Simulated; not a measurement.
**One arrangement of a pair**

The pair of OH⁻ (SMILES [OH-], atoms 1–2) and C3H3N (SMILES C=CC#N, atoms 3–9), both closed shells, in one local arrangement (a lower one may exist), relaxed at PBE0-D4/def2-TZVPD:

```xyz
9
angstrom
O -1.3521 -0.0156 -1.5472
H -1.7632 -0.8215 -1.8831
C 1.0611 0.4286 1.1440
C 0.1998 0.5506 0.1369
C -0.5077 -0.6075 -0.4796
N -0.4572 -1.8028 -0.2210
H 1.2667 -0.5607 1.5446
H 1.5635 1.2894 1.5754
H -0.0109 1.5397 -0.2700
```

Computed with an electronic-structure code (basis: def2-TZVPPD, with def2-QZVPPD for the basis limit); correlated methods freeze the cores. B3LYP uses VWN-RPA correlation. Extrapolation: Hartree–Fock as exp(−7.88 √X), correlation as X^−2.97. Interaction energies count from these two fragments, frozen as in the pair, with the counterpoise correction; negative means bound.

What is the interaction energy by CCSD(T) at an estimated basis limit (MP2 extrapolated from triple and quadruple zeta, plus CCSD(T) − MP2 in triple zeta)? (Judge from chemistry; the value comes from the calculation.)

Computed: -179.4 kJ/mol. Hartree–Fock alone gives -209.5 kJ/mol at the basis limit. It counts from the two fragments frozen as in the pair.

The same quantity by other methods in triple zeta, and each one's difference from that estimate:
| method | E_int (kJ/mol) | difference |
| --- | --- | --- |
| PBE-D4 | -201.0 | -21.6 |
| revPBE-D4 | -191.3 | -11.9 |
| BLYP-D4 | -171.4 | 8.0 |
| r2SCAN-D4 | -215.1 | -35.7 |
| B97M-V | -208.5 | -29.2 |
| PBE0-D4 | -224.9 | -45.5 |
| B3LYP-D4 | -196.0 | -16.6 |
| HSE06-D4 | -225.1 | -45.7 |
| wB97X-V | -209.0 | -29.6 |
| wB97M-V | -203.4 | -24.0 |
| B2PLYP | -169.8 | 9.6 |
| HF | -206.7 | -27.3 |
| MP2 | -150.8 | 28.6 |
| CCSD | -168.5 | 10.9 |
| CCSD(T) | -161.3 | 18.1 |
Differences are method less estimate.

Which atoms make the shortest contact between the fragments?

O1 and C5, 1.48 Å apart.

Energy to bend the free fragments (PBE0-D4 minima) into their shapes in the pair, CCSD(T)/def2-TZVPPD: OH⁻ 0.0 kJ/mol; C3H3N 89.4 kJ/mol. This must be added to the interaction energy to get the binding energy from relaxed fragments.

Basis-set superposition shift (counterpoise-corrected less uncorrected): CCSD(T) 12.0; MP2 12.7; HF 0.3; PBE0-D4 1.0; wB97M-V 0.7 kJ/mol.

T1 diagnostic: at most 0.026. The restricted Hartree–Fock reference is unstable towards an unrestricted one at one or more of these structures.

For scale, one of the runs: CCSD(T)/def2-TZVPPD, 256 basis functions, launched by `dft run in.yaml --threads 4 --pin off --events-out ev --progress --plain --max-ram 9574MiB`. Time: 3.2 min of wall clock on 4 CPU threads of an Arm Neoverse V1; the host was shared. Peak host memory: 6.2 GiB.
